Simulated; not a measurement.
in.yaml

```yaml
crystal:
  periodic: [false, false, false]
  atoms:
    - {symbol: Cl, position_ang: [0.000000, 0.000000, -1.294000]}
    - {symbol: H, position_ang: [0.000000, 0.000000, 0.139000]}
    - {symbol: F, position_ang: [0.000000, 0.000000, 1.155000]}
basis:
  gaussian: {orbitals: cc-pVDZ}
magnetization: {spin_polarized: false, initial_magnetization: 1}
correlation: {method: sc_nevpt2, electrons: valence, active_space: {window: {electrons: 3, orbitals: 3}, places: [1, 2]}}
```

```sh
$ dft run in.yaml --threads 1 --pin off --events-out ev --progress --plain --max-ram 2393MiB
```

Question: How does this run end?

Answer: Refused. The input was made wrong on purpose (two definitions of the active space), so the run isn't a sound calculation of what was asked.
```
Error: invalid value for `correlation.active_space`: name one of window, places and ras
```

The calculation behind this (3 atoms in its input) lasted 0.03 s of wall time on one thread of Arm Neoverse V1. The host was shared, so the time is rough. The program was a development build.
